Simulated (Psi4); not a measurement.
# UDSD-PBEP86/def2-TZVP run of C2H3O (acetyl radical)

Aim: the vertical ionisation energy of C2H3O (acetyl radical) at UDSD-PBEP86/def2-TZVP, from 2 runs. 

The calculation is run with Psi4 1.11.

## (1) The structure to begin with

The species is C2H3O (6 atoms), meant as a doublet with charge 0. As SMILES, `C[C]=O`. The shape is that of a PBE0-D4/def2-TZVP optimisation.

Bond lengths: C1–C2 1.497 Å, C2–O3 1.175 Å, C1–H4 1.091 Å, C1–H5 1.094 Å, C1–H6 1.092 Å. Angles: C1–C2–O3 129.3°, C2–C1–H4 108.7°, C2–C1–H5 111.4°, C2–C1–H6 108.4°, H4–C1–H5 110.6°, H4–C1–H6 107.1°, H5–C1–H6 110.5°.

## (2) The energy at UDSD-PBEP86/def2-TZVP

Input file c2h3o.xyz:

```xyz
6
C2H3O
C     -0.150600     0.360900    -0.246200
C     -0.095300    -0.937800     0.496900
O      0.811800    -1.439800     1.050900
H     -0.929700     0.983800     0.196900
H      0.814100     0.875700    -0.222400
H     -0.450200     0.157100    -1.276100
```

Input file calc.py:

```python
import psi4

psi4.set_memory(1600000000)
psi4.set_num_threads(1)
psi4.core.set_output_file('run.log', False)

with open('c2h3o.xyz') as f:
    atoms = ''.join(f.readlines()[2:])
mol = psi4.geometry('0 2\n' + atoms + 'symmetry c1')

options = {'basis': 'def2-TZVP', 'reference': 'uks', 'puream': True, 'e_convergence': 1e-09, 'd_convergence': 1e-08, 'scf_type': 'pk', 'dft_radial_points': 99, 'dft_spherical_points': 590, 'num_frozen_docc': 3, 'maxiter': 200}
psi4.set_options(options)

e = psi4.energy('dsd-pbep86', molecule=mol)
print(f'total energy {e:.8f} hartree = {e * 27.211386:.5f} eV')
```

Launch:

```sh
$ python calc.py
```

run.log:

```text
[...]
  Running in c1 symmetry.
[...]
  Nuclear repulsion =   63.255822701475459
[...]
  Multiplicity = 2
[...]
  Nalpha       = 12
  Nbeta        = 11
[...]
    Number of basis functions: 111
[...]
   @UKS iter   1:  -152.58989234735063   -6.69689e-01   4.44756e-03 DIIS/ADIIS
[...]
   @UKS iter  16:  -152.70034313799778   -3.95062e-12   5.19667e-09 DIIS
[...]
   @S^2 Observed:                7.583076067E-01
[...]
    Orbital Energies [Eh]
    ---------------------
    Alpha Occupied:
       1A    -20.098772     2A    -10.962233     3A    -10.889886
       4A     -1.329669     5A     -0.952254     6A     -0.702061
       7A     -0.612711     8A     -0.594569     9A     -0.573523
      10A     -0.513036    11A     -0.493401    12A     -0.308060
    Alpha Virtual:
      13A      0.076679    14A      0.106181    15A      0.166448
      16A      0.167812    17A      0.197411    18A      0.222043
      19A      0.275047    20A      0.275305    21A      0.313979
      22A      0.327877    23A      0.367921    24A      0.464814
      25A      0.496026    26A      0.505369    27A      0.522768
[...]
  @UKS Final Energy:  -152.70034313799778
   => Energetics <=
    Nuclear Repulsion Energy =             63.2558227014754593
    One-Electron Energy =                -332.2421855884291517
    Two-Electron Energy =                 122.1226996280576458
    DFT Exchange-Correlation Energy =      -5.8366798791017089
    Empirical Dispersion Energy =           0.0000000000000000
    VV10 Nonlocal Energy =                  0.0000000000000000
    Total Energy =                       -152.7003431379977769
[...]
 Multipole Moments:
 ------------------------------------------------------------------------------------
     Multipole            Electronic (a.u.)      Nuclear  (a.u.)        Total (a.u.)
 ------------------------------------------------------------------------------------
 L = 1.  Multiply by 2.5417464519 to convert [e a0] to [Debye]
 Dipole X            :          0.7393164           -1.1462802           -0.4069638
 Dipole Y            :         -2.8650752            3.7120173            0.8469421
 Dipole Z            :          1.8292964           -2.4270709           -0.5977744
 Magnitude           :                                                    1.1136718
[...]
```

Standard output:

```text
Memory set to   1.490 GiB by Python driver.
  Threads set to 1 by Python driver.
total energy -152.97983957 hartree = -4162.79346 eV
```

It took 58 s on 1 thread of Intel Xeon Platinum 8259CL at 2.50GHz (Skylake/Cascade Lake), shared host; peak memory 0.63 GiB.

## (3) The singlet cation, same level

Input file input.json:

```json
{
  "schema_name": "qcschema_input",
  "schema_version": 1,
  "molecule": {
    "schema_name": "qcschema_molecule",
    "schema_version": 2,
    "symbols": ["C", "C", "O", "H", "H", "H"],
    "geometry": [-0.28459275, 0.68200216, -0.46525057, -0.1800909, -1.77218516, 0.93900491, 1.53407967, -2.72082767, 1.98591318, -1.75687838, 1.85911256, 0.37208707, 1.53842604, 1.65483317, -0.42027509, -0.8507547, 0.29687597, -2.41147951],
    "molecular_charge": 1,
    "molecular_multiplicity": 1,
    "fix_symmetry": "c1"
  },
  "driver": "energy",
  "model": {
    "method": "dsd-pbep86",
    "basis": "def2-TZVP"
  },
  "keywords": {
    "puream": true,
    "e_convergence": 1e-09,
    "d_convergence": 1e-08,
    "scf_type": "pk",
    "dft_radial_points": 99,
    "dft_spherical_points": 590,
    "num_frozen_docc": 3
  }
}
```

Launch:

```sh
$ psi4 --qcschema input.json -n 1 --memory 1600MB
```

stdout:

```text
[...]
                   'protocols': {'error_correction': {'default_policy': True, 'policies': None},
                                 'native_files': 'none',
[...]
  Running in c1 symmetry.
[...]
  Nuclear repulsion =   63.255822754360722
[...]
  Multiplicity = 1
[...]
  Nalpha       = 11
  Nbeta        = 11
[...]
    Number of basis functions: 111
[...]
   @RKS iter   1:  -152.26057536099052   -3.40372e-01   4.49128e-03 ADIIS/DIIS
[...]
   @RKS iter  13:  -152.38608819833723   -3.60956e-12   4.71088e-09 DIIS
[...]
    Orbital Energies [Eh]
    ---------------------
    Doubly Occupied:
       1A    -20.478863     2A    -11.348676     3A    -11.172692
       4A     -1.668886     5A     -1.229505     6A     -1.000630
       7A     -0.887355     8A     -0.878605     9A     -0.875745
      10A     -0.782484    11A     -0.775954
[...]
  @RKS Final Energy:  -152.38608819833723
   => Energetics <=
    Nuclear Repulsion Energy =             63.2558227543607217
    One-Electron Energy =                -324.9919388626833552
    Two-Electron Energy =                 115.0692362535192075
    DFT Exchange-Correlation Energy =      -5.7192083435338157
    Empirical Dispersion Energy =           0.0000000000000000
    VV10 Nonlocal Energy =                  0.0000000000000000
    Total Energy =                       -152.3860881983372337
[...]
 Multipole Moments:
 ------------------------------------------------------------------------------------
     Multipole            Electronic (a.u.)      Nuclear  (a.u.)        Total (a.u.)
 ------------------------------------------------------------------------------------
 L = 1.  Multiply by 2.5417464519 to convert [e a0] to [Debye]
 Dipole X            :          0.4128287           -1.1462802           -0.7334515
 Dipole Y            :         -2.9591596            3.7120173            0.7528577
 Dipole Z            :          1.7829196           -2.4270709           -0.6441513
 Magnitude           :                                                    1.2327517
[...]
```

The result, in JSON:

```text
{
 "driver": "energy",
 "model": {
  "method": "dsd-pbep86",
  "basis": "def2-TZVP"
 },
 "success": true,
 "return_result": -152.67731832321778,
 "properties": {
  "calcinfo_nbasis": 111,
  "calcinfo_nmo": 111,
  "calcinfo_nalpha": 11,
  "calcinfo_nbeta": 11,
  "calcinfo_natom": 6,
  "nuclear_repulsion_energy": 63.25582275436072,
  "return_energy": -152.67731832321778,
  "scf_one_electron_energy": -324.99193886268336,
  "scf_two_electron_energy": 115.06923625351921,
  "scf_xc_energy": -5.719208343533816,
  "scf_dipole_moment": [-0.7334514785356656, 0.7528576957429314, -0.6441513073148779],
  "scf_total_energy": -152.38608819833723,
  "scf_iterations": 13
 }
}
```

Run time: 36 s. Hardware: 1 thread of Intel Xeon Platinum 8259CL at 2.50GHz (Skylake/Cascade Lake), shared host; peak memory 0.62 GiB.

## (4) Summary of results

At UDSD-PBEP86/def2-TZVP, 3 core orbitals frozen:

| quantity | value |
| --- | --- |
| doublet C2H3O: total energy | -152.97984 Eh |
| doublet C2H3O: HOMO energy (SCF part's orbitals) (highest over α and β) | -8.38 eV |
| doublet C2H3O: LUMO energy (SCF part's orbitals) (lowest over α and β) | 1.06 eV |
| doublet C2H3O: ⟨S²⟩ | 0.758 |
| singlet cation: total energy | -152.67732 Eh |
| singlet cation: HOMO energy (SCF part's orbitals) | -21.11 eV |
| singlet cation: LUMO energy (SCF part's orbitals) | -8.68 eV |
| singlet cation: HOMO–LUMO gap (SCF part's orbitals) | 12.43 eV |
| vertical ionisation energy (to the singlet cation) | 8.232 eV |

In words: The vertical ionisation energy comes to 8.23 eV (190 kcal/mol). Only the singlet of the ionised species was computed; a triplet could lie lower.
